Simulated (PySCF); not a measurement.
# BF (SMILES [B]F): CCSDT/STO-3G

What is the energy change on altering one bond length of BF at CCSDT/STO-3G? The job is set up through a Python script.

The calculation is run with PySCF 2.14.0.

23 further runs of the same task are left out: 9 that didn't finish, 14 set aside as unsound or not needed.

### 1 The molecule

BF has 2 atoms, charge 0, and is taken as a singlet. As SMILES, `[B]F`. The shape is that of a GFN2-xTB optimisation.

Bond lengths: B1–F2 1.244 Å.

### 2 The energy at CCSDT/STO-3G

Input file calc.py:

```python
# 13768-60-0
from pyscf import gto, scf, cc

molecule = gto.M(
    atom=[
    ('B', (0.000000, 0.000000, 0.000000)),
    ('F', (0.000000, 0.000000, 1.244390)),
],
    spin=0,
    max_memory=1860,
    verbose=4,
    basis='sto-3g',
    charge=0,
)

mf = scf.RHF(molecule)
mf.conv_tol = 1e-10
mf.kernel()
if not mf.converged:
    mf = mf.newton().run(mf.mo_coeff, mf.mo_occ)

mycc = cc.CCSDT(mf, frozen=2)
mycc.kernel()
e_tot = mycc.e_tot
print('Final energy', e_tot)
```

Launch:

```
$ OMP_NUM_THREADS=1 python calc.py
```

The log of the run:

```text
PySCF version 2.14.0

[INPUT] num. atoms = 2
[INPUT] num. electrons = 14
[INPUT] charge = 0
[INPUT] spin (= nelec alpha-beta = 2S) = 0
[INPUT] symmetry False subgroup None
[INPUT] Mole.unit = angstrom
[INPUT] Symbol           X                Y                Z      unit          X                Y                Z       unit  Magmom
[INPUT]  1 B      0.000000000000   0.000000000000   0.000000000000 AA    0.000000000000   0.000000000000   0.000000000000 Bohr   0.0
[INPUT]  2 F      0.000000000000   0.000000000000   1.244390000000 AA    0.000000000000   0.000000000000   2.351556292148 Bohr   0.0

nuclear repulsion = 19.1362631421017
number of shells = 6
number of NR pGTOs = 30
number of NR cGTOs = 10
basis = sto-3g
ecp = {}

[... 35 lines left out ...]
converged SCF energy = -122.356631291901
[... 16 lines left out ...]
WARN: A large `blksize` is being used, which may cause large memory consumption
[... 3 lines left out ...]
WARN: A large `blksize_oovv` is being used, which may cause large memory consumption
[... 3 lines left out ...]
WARN: A large `blksize_oooo` is being used, which may cause large memory consumption
[... 13 lines left out ...]
Init t2, MP2 energy = -122.418297233802  E_corr(MP2) -0.061665941901
[... 13 lines left out ...]
RCCSDT converged
[... 3 lines left out ...]
Final energy -122.44061622929318
```

Run time: 0.54 s. Hardware: 1 thread of Arm Neoverse V2, shared host; peak memory 0.1 GiB.

### 3 The distorted shape

Input file calc.py:

```python
from pyscf import gto, cc

system = gto.Mole()
system.atom = '''
B      0.000000     0.000000    -1.881241
F      0.000000     0.000000     2.351556
'''
system.spin = 0
system.basis = 'sto-3g'
system.verbose = 4
system.unit = 'bohr'
system.max_memory = 1860
system.build()

mf = system.RHF()
mf.conv_tol = 1e-10
mf.kernel()
if not mf.converged:
    mf = mf.newton().run(mf.mo_coeff, mf.mo_occ)

mycc = cc.CCSDT(mf, frozen=2)
mycc.kernel()
e_final = mycc.e_tot
print('E(%s) = %.9f' % ('CCSDT', e_final))
```

Launch:

```
$ OMP_NUM_THREADS=1 python calc.py
```

The log of the run:

```text
PySCF version 2.14.0

[INPUT] num. atoms = 2
[INPUT] num. electrons = 14
[INPUT] charge = 0
[INPUT] spin (= nelec alpha-beta = 2S) = 0
[INPUT] symmetry False subgroup None
[INPUT] Mole.unit = bohr
[INPUT] Symbol           X                Y                Z      unit          X                Y                Z       unit  Magmom
[INPUT]  1 B      0.000000000000   0.000000000000  -0.995509865448 AA    0.000000000000   0.000000000000  -1.881241000000 Bohr   0.0
[INPUT]  2 F      0.000000000000   0.000000000000   1.244389845402 AA    0.000000000000   0.000000000000   2.351556000000 Bohr   0.0

nuclear repulsion = 10.6312681661795
number of shells = 6
number of NR pGTOs = 30
number of NR cGTOs = 10
basis = sto-3g
ecp = {}

[... 43 lines left out ...]
converged SCF energy = -122.055183456031
[... 16 lines left out ...]
WARN: A large `blksize` is being used, which may cause large memory consumption
[... 3 lines left out ...]
WARN: A large `blksize_oovv` is being used, which may cause large memory consumption
[... 3 lines left out ...]
WARN: A large `blksize_oooo` is being used, which may cause large memory consumption
[... 13 lines left out ...]
Init t2, MP2 energy = -122.146733702439  E_corr(MP2) -0.091550246409
[... 28 lines left out ...]
RCCSDT converged
[... 3 lines left out ...]
E(CCSDT) = -122.217889929
```

It took 0.76 s on 1 thread of Arm Neoverse V2, shared host; peak memory 0.12 GiB.

### 4 Outcome

At CCSDT/STO-3G, 2 core orbitals frozen:

| quantity | value |
| --- | --- |
| first shape: total energy | -122.44062 Eh |
| first shape: dipole moment (Hartree–Fock density) | 1.17 D |
| first shape: HOMO energy (Hartree–Fock orbitals) | -7.57 eV |
| first shape: LUMO energy (Hartree–Fock orbitals) | 9.06 eV |
| first shape: HOMO–LUMO gap (Hartree–Fock orbitals) | 16.64 eV |
| first shape: correlation energy (2 core orbitals frozen) | -84.0 mEh |
| first shape: T1 diagnostic | 0.020 |
| distorted shape: total energy | -122.21789 Eh |
| distorted shape: dipole moment (Hartree–Fock density) | 2.45 D |
| distorted shape: HOMO energy (Hartree–Fock orbitals) | -5.53 eV |
| distorted shape: LUMO energy (Hartree–Fock orbitals) | 5.79 eV |
| distorted shape: HOMO–LUMO gap (Hartree–Fock orbitals) | 11.32 eV |
| distorted shape: correlation energy (2 core orbitals frozen) | -162.7 mEh |
| distorted shape: T1 diagnostic | 0.070 |
| energy change with the B1–F2 bond stretched from 1.244 to 2.240 Å | 6.061 eV |

With the B1–F2 bond stretched from 1.244 to 2.240 Å the energy rises by 6.06 eV (585 kJ/mol). The first shape isn't relaxed at this level, so the change isn't measured from a minimum. The minimal basis adds a large error of its own. The T1 diagnostic (first shape) of 0.020 is above the customary mark for such species, so a single reference may not serve. The T1 diagnostic (distorted shape) of 0.070 is above the customary mark for such species, so a single reference may not serve.
